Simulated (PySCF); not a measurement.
**What different calculations give for the cation H3Si+ (SMILES [SiH3+], charge +1, singlet)**

```csv
quantity,value,level,conditions
highest occupied level,-18.97 eV,"M06-2X/def2-TZVPD, PySCF",[1]
highest occupied level,-16.34 eV,"PBE/def2-TZVPD, PySCF",[1]
highest occupied level,-17.72 eV,"PBE0/def2-TZVPD, PySCF",[1]
mean static polarisability,20.0 bohr³,"M06-2X/def2-TZVPD, PySCF",[1]
mean static polarisability,20.7 bohr³,"PBE/def2-TZVPD, PySCF",[1]
mean static polarisability,20.3 bohr³,"PBE0/def2-TZVPD, PySCF",[1]
orbital gap,9.63 eV,"M06-2X/def2-TZVPD, PySCF",[1]
orbital gap,5.08 eV,"PBE/def2-TZVPD, PySCF",[1]
orbital gap,7.49 eV,"PBE0/def2-TZVPD, PySCF",[1]
```

[1] gas phase, geometry B3LYP-D3(BJ)/def2-TZVPD.

Each value carries the errors of the level beside it; levels differ from row to row.
